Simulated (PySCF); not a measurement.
# Thioacrolein (C3H4S): NMR shifts, electronic excitations and K edges in gas and solvents, part 2 of 2

PySCF 2.14.0. Atoms count from 0.

## Step 6: TDDFT and polarisability: PBE0/def2-SVPD in cyclohexane

What the job is given:

```
{"job": {"kind": "uv", "xc": "PBE0", "basis": "def2-SVPD", "solvent": "cyclohexane", "nstates": 6, "ntriplets": 0}, "charge": 0, "multiplicity": 1}
C     -1.249617     0.213422     0.029698
C     -0.096409    -0.471212     0.115944
C      1.189962     0.148872    -0.126870
S      2.623920    -0.610698    -0.049691
H     -2.215857    -0.262576     0.213684
H     -1.257134     1.277116    -0.228885
H     -0.087325    -1.535148     0.374591
H      1.147144     1.221892    -0.381007
```

Method: TDDFT PBE0/def2-SVPD, vertical, IEF-PCM cyclohexane (non-equilibrium linear response), core orbitals frozen in the response.

The log of the run:

```text
coarse grid: 7368 points
cycle   1  E = -514.3178297082  dE =  3.285e-01  |g| = 2.279e-01  |ddm| = 4.213e+00
cycle   2  E = -514.3044061850  dE =  1.342e-02  |g| = 3.279e-01  |ddm| = 1.249e+00
cycle   3  E = -514.3349762130  dE = -3.057e-02  |g| = 7.065e-02  |ddm| = 5.440e-01
cycle   4  E = -514.3363314699  dE = -1.355e-03  |g| = 2.082e-02  |ddm| = 1.453e-01
cycle   5  E = -514.3364511688  dE = -1.197e-04  |g| = 6.716e-03  |ddm| = 5.142e-02
cycle   6  E = -514.3364628512  dE = -1.168e-05  |g| = 1.113e-03  |ddm| = 1.298e-02
cycle   7  E = -514.3364630655  dE = -2.143e-07  |g| = 8.139e-04  |ddm| = 3.271e-03
final grid: 66864 points
cycle   8  E = -514.3899425661  dE = -3.868e-06  |g| = 8.682e-03  |ddm| = 6.067e-02
cycle   9  E = -514.3898857845  dE =  5.678e-05  |g| = 1.592e-02  |ddm| = 3.458e-02
cycle  10  E = -514.3899654703  dE = -7.969e-05  |g| = 1.018e-03  |ddm| = 2.409e-02
cycle  11  E = -514.3899657457  dE = -2.754e-07  |g| = 2.276e-04  |ddm| = 1.926e-03
cycle  12  E = -514.3899657586  dE = -1.293e-08  |g| = 1.003e-04  |ddm| = 5.232e-04
cycle  13  E = -514.3899657612  dE = -2.583e-09  |g| = 2.669e-05  |ddm| = 1.538e-04
cycle  14  E = -514.3899657614  dE = -2.087e-10  |g| = 5.230e-06  |ddm| = 5.683e-05
converged SCF energy = -514.3899657614

Static polarisability (au): isotropic 75.909, principal 44.398 57.966 125.363

Singlet excitations
state   eV       nm        f      main configurations
  1   2.1810    568.5   0.00003   H->L 0.99
  2   4.6706    265.5   0.63379   H-1->L 0.96
  3   5.8165    213.2   0.00127   H->L+1 0.99
  4   6.2511    198.3   0.00716   H-3->L 0.97
  5   6.3570    195.0   0.06076   H->L+2 0.82, H->L+4 0.11
  6   6.3732    194.5   0.00085   H-4->L 0.97
```

It took 9.9 s on 1 thread of AMD EPYC, shared host; peak memory 0.54 GiB.

Key values: HOMO -6.65 eV, LUMO -2.82 eV; lowest singlet 2.18 eV.

## Step 7: TDDFT and polarisability: PBE0/def2-SVPD in water

Settings changed since step 6:

```diff
@@ -1,2 +1,2 @@
-{"job": {"kind": "uv", "xc": "PBE0", "basis": "def2-SVPD", "solvent": "cyclohexane", "nstates": 6, "ntriplets": 0}, "charge": 0, "multiplicity": 1}
+{"job": {"kind": "uv", "xc": "PBE0", "basis": "def2-SVPD", "solvent": "water", "nstates": 6, "ntriplets": 0}, "charge": 0, "multiplicity": 1}
 C     -1.249617     0.213422     0.029698
```

Method: TDDFT PBE0/def2-SVPD, vertical, IEF-PCM water (non-equilibrium linear response), core orbitals frozen in the response.

The log of the run:

```text
coarse grid: 7368 points
cycle   1  E = -514.3249751137  dE =  3.215e-01  |g| = 2.181e-01  |ddm| = 4.214e+00
cycle   2  E = -514.3200296527  dE =  4.945e-03  |g| = 2.734e-01  |ddm| = 1.451e+00
cycle   3  E = -514.3398353610  dE = -1.981e-02  |g| = 5.772e-02  |ddm| = 4.250e-01
cycle   4  E = -514.3407192116  dE = -8.839e-04  |g| = 1.843e-02  |ddm| = 1.154e-01
cycle   5  E = -514.3408089877  dE = -8.978e-05  |g| = 5.919e-03  |ddm| = 4.607e-02
cycle   6  E = -514.3408178458  dE = -8.858e-06  |g| = 8.456e-04  |ddm| = 1.100e-02
final grid: 66864 points
cycle   7  E = -514.3942684747  dE = -8.271e-06  |g| = 7.489e-03  |ddm| = 5.870e-02
cycle   8  E = -514.3942371903  dE =  3.128e-05  |g| = 1.272e-02  |ddm| = 2.807e-02
cycle   9  E = -514.3942852388  dE = -4.805e-05  |g| = 7.446e-04  |ddm| = 1.832e-02
cycle  10  E = -514.3942853829  dE = -1.441e-07  |g| = 1.753e-04  |ddm| = 1.421e-03
cycle  11  E = -514.3942853905  dE = -7.513e-09  |g| = 8.053e-05  |ddm| = 3.709e-04
cycle  12  E = -514.3942853921  dE = -1.686e-09  |g| = 2.296e-05  |ddm| = 1.455e-04
cycle  13  E = -514.3942853923  dE = -1.578e-10  |g| = 6.185e-06  |ddm| = 6.206e-05
converged SCF energy = -514.3942853923

Static polarisability (au): isotropic 96.728, principal 55.510 73.077 161.598

Singlet excitations
state   eV       nm        f      main configurations
  1   2.3300    532.1   0.00004   H->L 0.99
  2   4.6740    265.3   0.61643   H-1->L 0.96
  3   6.0537    204.8   0.00142   H->L+1 0.98
  4   6.1931    200.2   0.00006   H-3->L 0.94
  5   6.2824    197.4   0.00731   H-4->L 0.94
  6   6.4640    191.8   0.10629   H->L+2 0.78, H->L+3 0.17
```

It took 11 s on 1 thread of AMD EPYC, shared host; peak memory 0.53 GiB.

In short: HOMO -6.79 eV, LUMO -2.81 eV; lowest singlet 2.33 eV.

## Step 8: K-edge absorption: BHandHLYP/def2-SVPD+aug-pcX-1+pcseg-1

Settings changed since step 7:

```diff
@@ -1,2 +1,2 @@
-{"job": {"kind": "uv", "xc": "PBE0", "basis": "def2-SVPD", "solvent": "water", "nstates": 6, "ntriplets": 0}, "charge": 0, "multiplicity": 1}
+{"job": {"kind": "xas", "xc": "BHandHLYP", "basis": {"default": "aug-pcX-1", "H": "pcseg-1", "S": "def2-SVPD"}}, "charge": 0, "multiplicity": 1}
 C     -1.249617     0.213422     0.029698
```

Method: core-valence-separated TDA BHandHLYP/aug-pcX-1 H:pcseg-1 S:def2-SVPD, K edges, non-relativistic, gas phase.

The log of the run:

```text
coarse grid: 7368 points
cycle   1  E = -514.5734322717  dE =  4.418e-01  |g| = 3.151e-01  |ddm| = 3.427e+00
cycle   2  E = -514.5585363588  dE =  1.490e-02  |g| = 4.286e-01  |ddm| = 9.509e-01
cycle   3  E = -514.6115888112  dE = -5.305e-02  |g| = 3.891e-02  |ddm| = 5.173e-01
cycle   4  E = -514.6120098041  dE = -4.210e-04  |g| = 2.165e-02  |ddm| = 8.948e-02
cycle   5  E = -514.6121346055  dE = -1.248e-04  |g| = 6.944e-03  |ddm| = 3.577e-02
cycle   6  E = -514.6121468032  dE = -1.220e-05  |g| = 1.584e-03  |ddm| = 8.520e-03
cycle   7  E = -514.6121479301  dE = -1.127e-06  |g| = 8.416e-04  |ddm| = 3.122e-03
final grid: 66864 points
cycle   8  E = -514.6563833038  dE = -3.622e-05  |g| = 2.584e-03  |ddm| = 2.812e-02
cycle   9  E = -514.6563826315  dE =  6.723e-07  |g| = 2.887e-03  |ddm| = 5.926e-03
cycle  10  E = -514.6563849688  dE = -2.337e-06  |g| = 4.029e-04  |ddm| = 3.508e-03
cycle  11  E = -514.6563850117  dE = -4.290e-08  |g| = 2.087e-04  |ddm| = 7.117e-04
cycle  12  E = -514.6563850224  dE = -1.078e-08  |g| = 4.912e-05  |ddm| = 2.341e-04
cycle  13  E = -514.6563850232  dE = -7.212e-10  |g| = 1.797e-05  |ddm| = 7.701e-05
converged SCF energy = -514.6563850232

C K edge
   eV          f      from atoms
  281.683   0.05769   C0
  281.890   0.06846   C2
  282.388   0.03989   C1
  284.653   0.03129   C1
  286.377   0.01057   C0
  286.561   0.01768   C1
  286.722   0.00271   C0
  286.803   0.03230   C0
  287.273   0.00117   C1
  287.480   0.00678   C2
  287.662   0.02216   C2
  287.889   0.00152   C1
  288.055   0.00054   C0
  288.065   0.00934   C0
  288.245   0.00246   C1
  288.626   0.00687   C1
```

Wall time 8.7 s (1 thread of AMD EPYC, shared host); peak memory 0.55 GiB.

## Step 9: Side by side: NMR shifts

Shifts (ppm) of some atoms, chosen among heavy atoms and hydrogens apart, with basis size and wall time:

```csv
run,C2,C1,C0,H4,H6,H5,S3,functions,time
PBE0/pcSseg-1 in cyclohexane,252.0,154.9,147.7,6.93,6.87,6.18,1086,95,12 s
PBE0/pcSseg-1 in water,255.7,155.6,154.6,7.29,6.99,6.61,939,95,7.6 s
```

The continuum's effect on the ground state:

| solvent | ε | polarisation energy (Eh) | μ (D) |
| --- | --- | --- | --- |
| cyclohexane | 2.02 | -0.0027 | 3.54 |
| water | 78.36 | -0.0087 | 4.54 |

## Step 10: Comparing the runs: electronic excitations

Excitations and ground-state properties, with basis size and wall time:

| run | lowest singlet (eV) | brightest (eV) | f | gap (eV) | α (Å³) | μ (D) | functions | time |
| --- | --- | --- | --- | --- | --- | --- | --- | --- |
| PBE0/def2-SVPD | 2.11 | 4.92 | 0.514 | 3.75 | 9.70 | 3.07 | 119 | 13 s |
| PBE0/def2-SVPD in cyclohexane | 2.18 | 4.67 | 0.634 | 3.83 | 11.25 | 3.67 | 119 | 9.9 s |
| PBE0/def2-SVPD in water | 2.33 | 4.67 | 0.616 | 3.97 | 14.33 | 4.72 | 119 | 11 s |

The continuum's effect on the ground state:

| solvent | ε | polarisation energy (Eh) | μ (D) |
| --- | --- | --- | --- |
| cyclohexane | 2.02 | -0.0029 | 3.67 |
| water | 78.36 | -0.0092 | 4.72 |

## Step 11: What came out

This closing draws on all 2 parts.

```
                                           quantity                                                  value
                                        point group                                                     Cs
               rotational constants (main isotopes)                                  46.21, 2.79, 2.63 GHz
13C shifts against TMS (PBE0/pcSseg-1, cyclohexane)                                252.0, 154.9, 147.7 ppm
 1H shifts against TMS (PBE0/pcSseg-1, cyclohexane)                            10.99, 6.93, 6.87, 6.18 ppm
33S shifts against CS2 (PBE0/pcSseg-1, cyclohexane)                                               1086 ppm
                    lowest singlet (PBE0/def2-SVPD)                            2.11 eV (587 nm), f = 0.000
           brightest single state of those computed                            state 2, 4.92 eV, f = 0.514
                                           C K edge  first line 281.68 eV, strongest 281.89 eV (f = 0.068)
                           range of the shift of S3                                        939 to 1086 ppm
                        range of the lowest singlet                                        2.11 to 2.33 eV
```

In words: The start of the PBE0/def2-SVP relaxation was shaken at random by about 0.01 Å, so part of the energy gained, and of the first lengths quoted, undoes that. Relaxing lowered the energy by 0.141 eV in 8 steps; the close pair that moved most is C2–S3, from 1.673 to 1.625 Å. The most deshielded carbon is C2 (thiocarbonyl carbon), at 252.0 ppm: the small n→π* gap of C=S deshields it strongly. At PBE0/pcSseg-1: Shielding is most anisotropic at S3 (span 2853 ppm, paramagnetic term -1646 ppm). The lowest singlet, at 2.11 eV, is HOMO→LUMO 0.99 and is dark; of the 6 states computed, the strongest absorption comes from state 2 at 4.92 eV. At the C edge the strongest single line lifts a 1s electron of C2 into LUMO (weight 0.84), 0.2 eV above the first line. Absolute edge energies from this method are off by several eV; spacings are better. Each shift counts from a reference computed in the same medium, and that reference moves with the solvent too, so shifts and shieldings show the solvent's effect differently. The lowest singlet runs from 2.11 eV (PBE0/def2-SVPD) to 2.33 eV (PBE0/def2-SVPD in water), while the orbital gap spans 3.75 to 3.97 eV. The lowest state need not be the same one in every run.
